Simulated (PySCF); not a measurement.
## Electronic absorption of C3H8S

C3H8S.
SMILES with atom numbers: `[CH3:1][CH:2]([CH3:3])[SH:4]` (hydrogens: H5, H6, H7 on C1; H8 on C2; H9, H10, H11 on C3; H12 on S4)

Computed, not measured: PySCF, TDDFT B3LYP/def2-SVPD, vertical, gas phase, core orbitals frozen in the response. The structure is a single PBE0-D3(BJ)/def2-SVP conformer in the gas phase; no vibrational or solvent corrections. Torsions of this conformer, `[CH3:1][CH:2]([CH3:3])[SH:4]`: H–S4–C2–C1 -64°.

```
state  λ (nm)  E (eV)       f  symmetry  main configurations (H = HOMO, L = LUMO)
   S1   231.8    5.35  0.0097        A″                                 H→L (90%)
   S2   206.2    6.01   0.038        A″                               H→L+1 (94%)
   S3   193.0    6.42   0.011        A″                               H→L+2 (92%)
   S4   181.6    6.83  0.0000         –                               H→L+3 (96%)
   S5   173.7    7.14  0.0001         –                               H→L+4 (98%)
   S6   159.5    7.77   0.085        A′                  H→L+5 (65%), H-1→L (32%)
   S7   158.9    7.81   0.058        A″                               H→L+6 (98%)
   S8   158.0    7.85   0.025        A′                  H-1→L (62%), H→L+5 (33%)
   S9   151.1    8.20   0.031        A″                               H→L+7 (98%)
  S10   148.8    8.33  0.0000         –                  H→L+8 (78%), H→L+9 (16%)
```

Triplets, Tamm–Dancoff:

| state | E (eV) | λ (nm) | main configurations (H = HOMO, L = LUMO) |
| --- | --- | --- | --- |
| T1 | 4.95 | 250.3 | H→L (80%), H→L+2 (9%), H→L+1 (8%) |
| T2 | 5.63 | 220.4 | H→L+1 (82%) |
| T3 | 6.30 | 196.8 | H→L+2 (83%), H→L (12%) |
| T4 | 6.71 | 184.8 | H→L+3 (90%) |

The lowest singlet lies at 5.35 eV (232 nm, ultraviolet) and is weak; its leading configuration is HOMO→LUMO (90%). The most intense listed level is S6 at 7.77 eV (160 nm, f = 0.085), 2.42 eV above S1. Löwdin shares by element: HOMO sulfur 76%, carbon 8% or more, hydrogen 6% or more; LUMO sulfur 41%, carbon 16% or more, hydrogen 14% or more (atoms not listed hold the other 28%). The listed states span 2.99 eV, and the widest gap between neighbours is 0.67 eV (S1 to S2). The oscillator strengths of these states sum to 0.258; summed over the whole spectrum of an exact calculation they would give the number of electrons, 42 (Thomas–Reiche–Kuhn). Orbital energies (eV): HOMO-3 -9.81, HOMO-2 -9.47, HOMO-1 -8.76, HOMO -6.56, LUMO 0.01, LUMO+1 0.53, LUMO+2 0.80. All these states lie below the vertical ionisation energy of 9.12 eV (ΔSCF). Symmetry labels in Cs follow from the direction of the transition dipole and are given only for states with f of 0.002 or more. The window holds the lowest 10 singlets.

Time: 21 s of wall time; peak memory 0.62 GiB. Hardware: one thread of an Arm Neoverse V1, no GPU, shared host.
